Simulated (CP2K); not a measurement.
# C2H7N (dimethylamine) at MP2/cc-pVDZ, part 2 of 2

CP2K 2026.2. The steps go on from the part before.

**3. The distorted shape**

The input, calc.inp:

```
&GLOBAL
    PROJECT calc
    RUN_TYPE ENERGY
    PRINT_LEVEL MEDIUM
&END GLOBAL
&FORCE_EVAL
    METHOD Quickstep
    &DFT
        BASIS_SET_FILE_NAME ./cc_pvdz.basis
        POTENTIAL_FILE_NAME POTENTIAL
        ! Quickstep
        &QS
            METHOD GAPW
            EPS_DEFAULT 1.0E-10
        &END QS
        ! plane-wave cutoff in Ry
        &MGRID
            CUTOFF 280
            REL_CUTOFF 50
            NGRIDS 4
        &END MGRID
        ! isolated system
        &POISSON
            PERIODIC NONE
            POISSON_SOLVER MULTIPOLE
        &END POISSON
        ! SCF settings
        &SCF
            SCF_GUESS ATOMIC
            EPS_SCF 1.0E-07
            MAX_SCF 80
            ADDED_MOS 10
            &DIAGONALIZATION
                ALGORITHM STANDARD
            &END DIAGONALIZATION
            &MIXING
                METHOD DIRECT_P_MIXING
                ALPHA 0.4
            &END MIXING
        &END SCF
        ! exchange and correlation
        &XC
            &XC_FUNCTIONAL NONE
            &END XC_FUNCTIONAL
            ! exact exchange
            &HF
                FRACTION 1
                &SCREENING
                    EPS_SCHWARZ 1.0E-10
                &END SCREENING
                &MEMORY
                    MAX_MEMORY 1050
                &END MEMORY
            &END HF
            ! correlation from orbitals
            &WF_CORRELATION
                &MP2
                    METHOD DIRECT_CANONICAL
                &END MP2
                MEMORY 900
            &END WF_CORRELATION
        &END XC
        &PRINT
            &MOMENTS
                PERIODIC F
                REFERENCE COM
                MAX_MOMENT 1
            &END MOMENTS
            &MO ON
                ENERGIES T
                OCCUPATION_NUMBERS T
                NDIGITS 6
                &EACH
                    QS_SCF 0
                &END EACH
                ADD_LAST NUMERIC
            &END MO
            &LOWDIN ON
            &END LOWDIN
            &HIRSHFELD OFF
            &END HIRSHFELD
        &END PRINT
    &END DFT
    ! structure
    &SUBSYS
        &CELL
            ABC 10.9 9.6 10.1
            PERIODIC NONE
        &END CELL
        &COORD
            C     -1.190667    -0.016522    -0.632644
            N     -0.793867    -0.598222     0.628656
            C      0.611833    -0.927722     0.674656
            H     -2.244567     0.266678    -0.597844
            H     -1.074667    -0.758622    -1.428344
            H     -0.602367     0.871278    -0.922744
            H     -1.023067     0.033078     1.384756
            H      0.824333    -1.718622    -0.050944
            H      0.873433    -1.309522     1.663656
            H      1.613700     0.343700     0.326200
        &END COORD
        &TOPOLOGY
            &CENTER_COORDINATES
            &END CENTER_COORDINATES
        &END TOPOLOGY
        &KIND C
            BASIS_SET cc-pVDZ
            POTENTIAL ALL
            LEBEDEV_GRID 194
            RADIAL_GRID 100
        &END KIND
        &KIND N
            BASIS_SET cc-pVDZ
            POTENTIAL ALL
            LEBEDEV_GRID 194
            RADIAL_GRID 100
        &END KIND
        &KIND H
            BASIS_SET cc-pVDZ
            POTENTIAL ALL
            LEBEDEV_GRID 194
            RADIAL_GRID 100
        &END KIND
    &END SUBSYS
&END FORCE_EVAL
```

On the command line:

```bash
$ OMP_NUM_THREADS=1 cp2k.psmp -i calc.inp > calc.out 2>&1
```

Standard output:

```text
CP2K| version string:                                       CP2K version 2026.2
 CP2K| Input file name                                                  calc.inp

 GLOBAL| Basis set file name                                     ./cc_pvdz.basis
 GLOBAL| Potential file name                                           POTENTIAL
 GLOBAL| Coordinate file name                                      __STD_INPUT__
 GLOBAL| Method name                                                        CP2K
 GLOBAL| Project name                                                       calc
 GLOBAL| Run type                                                         ENERGY
 GLOBAL| FFT library                                                       FFTW3
 GLOBAL| Diagonalization library                                       ScaLAPACK
 GLOBAL| Global print level                                               MEDIUM
 GLOBAL| Total number of message passing processes                             1
 GLOBAL| Number of threads for this process                                    1
 GLOBAL| CPU model name                           Intel(R) Xeon(R) CPU @ 2.60GHz

 CELL| Volume [angstrom^3]:                                          1056.864000
 CELL| Vector a [angstrom]:      10.900     0.000     0.000   |a| =    10.900000
 CELL| Vector b [angstrom]:       0.000     9.600     0.000   |b| =     9.600000
 CELL| Vector c [angstrom]:       0.000     0.000    10.100   |c| =    10.100000
 CELL| Angle (b,c), alpha [degree]:                                    90.000000
 CELL| Angle (a,c), beta  [degree]:                                    90.000000
 CELL| Angle (a,b), gamma [degree]:                                    90.000000
 CELL| Numerically orthorhombic:                                             YES
 CELL| Periodicity                                                          NONE

 GENERATE|  Preliminary Number of Bonds generated:                             0
 GENERATE|  Achieved consistency in connectivity generation.

 PW_GRID| Information for grid number                                          1
 PW_GRID| Cutoff [a.u.]                                                     26.8
 PW_GRID| spherical cutoff:                                                   NO
 PW_GRID|   Bounds   1              0      49                Points:          50
 PW_GRID|   Bounds   2              0      49                Points:          50
 PW_GRID|   Bounds   3              0      49                Points:          50
 PW_GRID| Volume element (a.u.^3)  0.5706E-01     Volume (a.u.^3)      7132.0719
 PW_GRID| Grid span                                                    HALFSPACE

 DFT| Spin restricted Kohn-Sham (RKS) calculation                            RKS
 DFT| Multiplicity                                                             1
 DFT| Number of spin states                                                    1
 DFT| Charge                                                                   0
 DFT| Self-interaction correction (SIC)                                       NO
 DFT| Cutoffs: density                                              1.000000E-10
 DFT|          gradient                                             1.000000E-10
 DFT|          tau                                                  1.000000E-10
 DFT|          cutoff_smoothing_range                               0.000000E+00
 DFT| XC density smoothing                                                  NONE
 DFT| XC derivatives                                                          PW

 FUNCTIONAL| NO EXCHANGE-CORRELATION FUNCTIONAL USED.

 QS| Method:                                                                GAPW
 QS| Density plane wave grid type                        NON-SPHERICAL FULLSPACE
 QS| Number of grid levels:                                                    4
 QS| Density cutoff [a.u.]:                                                140.0
 QS| Multi grid cutoff [a.u.]: 1) grid level                               140.0
 QS|                           2) grid level                                46.7
 QS|                           3) grid level                                15.6
 QS|                           4) grid level                                 5.2
 QS| Grid level progression factor:                                          3.0
 QS| Relative density cutoff [a.u.]:                                        25.0
 QS| Interaction thresholds: eps_pgf_orb:                                1.0E-05
 QS|                         eps_filter_matrix:                          0.0E+00
 QS|                         eps_core_charge:                            1.0E-12
 QS|                         eps_rho_gspace:                             1.0E-10
 QS|                         eps_rho_rspace:                             1.0E-10
 QS|                         eps_gvg_rspace:                             1.0E-05
 QS|                         eps_ppl:                                    1.0E-02
 QS|                         eps_ppnl:                                   1.0E-07
 QS| GAPW|      One center basis from orbital basis primitives
 QS| GAPW|                   eps_fit:                                    1.0E-04
 QS| GAPW|                   eps_iso:                                    1.0E-12
 QS| GAPW|                   eps_svd:                                    1.0E-08
 QS| GAPW|                   eps_cpc:                                    1.0E-10
 QS| GAPW|   atom-r-grid: quadrature:                                     GC_LOG
 QS| GAPW|      atom-s-grid:  max l :                                          4
 QS| GAPW|      max_l_rho0 :                                                   2

 ATOMIC KIND INFORMATION
[... 189 lines left out ...]
  Step     Update method      Time    Convergence         Total energy    Change
[... 1 line left out ...]
  Decoupling Energy:                                              -0.0000001620
[... 2 lines left out ...]
  Decoupling Energy:                                               0.0000040071
[... 1 line left out ...]
  Decoupling Energy:                                               0.0000089763
[... 1 line left out ...]
  Decoupling Energy:                                               0.0000120143
[... 1 line left out ...]
  Decoupling Energy:                                               0.0000140282
[... 1 line left out ...]
  Decoupling Energy:                                               0.0000155123
[... 1 line left out ...]
  Decoupling Energy:                                               0.0000166737
[... 1 line left out ...]
  Decoupling Energy:                                               0.0000176052
[... 1 line left out ...]
  Decoupling Energy:                                               0.0000212503
[... 1 line left out ...]
  Decoupling Energy:                                               0.0000212424
[... 1 line left out ...]
  Decoupling Energy:                                               0.0000214507
[... 1 line left out ...]
  Decoupling Energy:                                               0.0000213801
[... 1 line left out ...]
  Decoupling Energy:                                               0.0000213773
[... 1 line left out ...]
  Decoupling Energy:                                               0.0000213792
[... 1 line left out ...]
  Decoupling Energy:                                               0.0000213788
[... 1 line left out ...]
  Decoupling Energy:                                               0.0000213789
[... 1 line left out ...]
  Decoupling Energy:                                               0.0000213789
[... 2 lines left out ...]
  *** SCF run converged in    17 steps ***

  Electronic density on regular grids:        -20.3466749842        5.6533250158
  Core density on regular grids:               26.0000000000        0.0000000000
  Hard and soft densities (Lebedev):          -47.4049443552      -41.7516193981
  Total Rho_soft + Rho1_hard - Rho1_soft      -25.9999999413
  Total charge density (r-space):               0.0000000587
  Total Rho_soft + Rho0_soft (g-space):        -0.0000000090

  Overlap energy of the core charge distribution:               0.00000411155406
  Self energy of the core charge distribution:               -115.89838769337275
  Core Hamiltonian energy:                                    -18.86944714037876
  Hartree energy:                                              44.46751033939880
  Exchange-correlation energy:                                  0.00000000000000
  Hartree-Fock Exchange energy:                               -19.34732712418524

  GAPW| Exc from hard and soft atomic rho1:                     0.00000000000000
  GAPW| local Eh = 1 center integrals:                        -24.52750129808018

  Total energy:                                              -134.17514880506408

 MO| EIGENVALUES AND OCCUPATION NUMBERS
 MO|
 MO|  Index      Eigenvalue [a.u.]        Eigenvalue [eV]             Occupation
 MO|      1             -15.562988            -423.490429               2.000000
 MO|      2             -11.301312            -307.524334               2.000000
 MO|      3             -11.251636            -306.172583               2.000000
[... 19 lines of this table left out ...]
 MO|     23               0.585886              15.942781               0.000000
 MO| Sum:                                                              26.000000
 MO| E(Fermi):           -0.349964 a.u.         -9.522996 eV
 MO| Band gap:            0.500412 a.u.         13.616915 eV

 !-----------------------------------------------------------------------------!
                     Mulliken Population Analysis

 #  Atom  Element  Kind  Atomic population                           Net charge
       1     C        1          5.916081                              0.083919
       2     N        2          7.341010                             -0.341010
       3     C        1          5.970531                              0.029469
[... 6 lines of this table left out ...]
      10     H        3          1.093166                             -0.093166
 # Total charge                             26.000000                 -0.000000

 !-----------------------------------------------------------------------------!

 LOWDIN POPULATION ANALYSIS

 #  Atom  Element  Kind  Atomic population                           Net charge
       1     C        1          6.323353                             -0.323353
       2     N        2          7.332042                             -0.332042
       3     C        1          6.230796                             -0.230796
[... 6 lines of this table left out ...]
      10     H        3          1.036793                             -0.036793
 # Total charge                             26.000000                 -0.000000

 ELECTRIC/MAGNETIC MOMENTS
  Reference Point [Bohr]             10.06859848      8.94872981      9.72684872
  Charges
    Electronic=    -26.00000000    Core=    26.00000000    Total=    -0.00000000
  Dipoles are based on the traditional operator.
  Dipole moment [Debye]
    X= -0.6598405E+00 Y=  0.9060475E-01 Z=  0.2148706E+00  Total=      0.6998344

 MP2 section
 -----------

  Used number of processes per group:                                          1
  Maximum allowed memory usage per MPI process:                       900.00 MiB
  Available memory per MPI process for MP2:                           635.00 MiB

  Canonical Direct Methods:
  Maximum used batch size:                                                    13
  Number of integral recomputations:                                           1

  Total MP2 Time=                                                       4.162586
  MP2 Coulomb Energy =                                         -0.37418089426856
  MP2 Exchange Energy =                                         0.26480007569403
  MP2 Energy SO component (singlet) =                          -0.37418089426856
  MP2 Energy SS component (triplet) =                          -0.10938081857452
  Scaling factor SO                 =                           1.00000000000000
  Scaling factor SS                 =                           1.00000000000000
  Second order perturbation energy  =                          -0.48356171284308

 ENERGY| Total FORCE_EVAL ( QS ) energy [hartree]           -134.658710517907167

 MEMORY| Estimated peak process memory [MiB]                                 636

 -------------------------------------------------------------------------------
 ----                             MULTIGRID INFO                            ----
 -------------------------------------------------------------------------------
 count for grid        1:          24103          cutoff [a.u.]          140.00
 count for grid        2:           2795          cutoff [a.u.]           46.67
 count for grid        3:            918          cutoff [a.u.]           15.56
 count for grid        4:             28          cutoff [a.u.]            5.19
 total gridlevel count  :          27844

 -------------------------------------------------------------------------------
 -                                                                             -
 -                                T I M I N G                                  -
 -                                                                             -
 -------------------------------------------------------------------------------
 SUBROUTINE                       CALLS  ASD         SELF TIME        TOTAL TIME
                                MAXIMUM       AVERAGE  MAXIMUM  AVERAGE  MAXIMUM
 CP2K                                 1  1.0    0.018    0.018   16.133   16.133
 qs_energies                          1  2.0    0.000    0.000   15.779   15.779
 scf_env_do_scf                       1  3.0    0.000    0.000   11.381   11.381
 scf_env_do_scf_inner_loop           17  4.0    0.001    0.001   11.381   11.381
 qs_ks_update_qs_env                 17  5.0    0.000    0.000    8.825    8.825
 rebuild_ks_matrix                   17  6.0    0.000    0.000    8.824    8.824
 qs_ks_build_kohn_sham_matrix        17  7.0    0.004    0.004    8.824    8.824
 fft_wrap_pw1pw2                    192  9.3    0.003    0.003    4.327    4.327
 mp2_main                             1  3.0    0.000    0.000    4.165    4.165
 mp2_direct_energy                    1  4.0    0.000    0.000    4.163    4.163
 mp2_canonical_direct_single_ba       1  5.0    4.080    4.080    4.162    4.162
 hfx_ks_matrix                       17  8.0    0.001    0.001    4.026    4.026
 integrate_four_center               17  9.0    0.005    0.005    4.024    4.024
 fft_wrap_pw1pw2_140                 87 10.2    0.118    0.118    4.005    4.005
 integrate_four_center_main          17 10.0    0.002    0.002    3.146    3.146
 -------------------------------------------------------------------------------

 -------------------------------------------------------------------------------
```

Wall time 17 s (1 thread of Intel Xeon at 2.60GHz (Ice Lake), shared host); peak memory 0.62 GiB.

**4. Summary of results**

The summary covers parts 1 to 2.

At MP2/cc-pVDZ:

| quantity | value |
| --- | --- |
| first shape: total energy | -134.72627 Eh |
| first shape: dipole moment (of the density that the program reports) | 0.99 D |
| first shape: HOMO energy (Hartree–Fock orbitals) | -9.85 eV |
| first shape: LUMO energy (Hartree–Fock orbitals) | 5.01 eV |
| first shape: HOMO–LUMO gap (Hartree–Fock orbitals) | 14.86 eV |
| first shape: correlation energy | -475.1 mEh |
| distorted shape: total energy | -134.65871 Eh |
| distorted shape: dipole moment (of the density that the program reports) | 0.70 D |
| distorted shape: HOMO energy (Hartree–Fock orbitals) | -9.52 eV |
| distorted shape: LUMO energy (Hartree–Fock orbitals) | 4.09 eV |
| distorted shape: HOMO–LUMO gap (Hartree–Fock orbitals) | 13.62 eV |
| distorted shape: correlation energy | -483.6 mEh |
| energy change with the C3–H10 bond stretched from 1.104 to 1.656 Å | 1.838 eV |

With the C3–H10 bond stretched from 1.104 to 1.656 Å the energy rises by 1.84 eV (42 kcal/mol). The first shape isn't relaxed at this level, so the change isn't measured from a minimum.
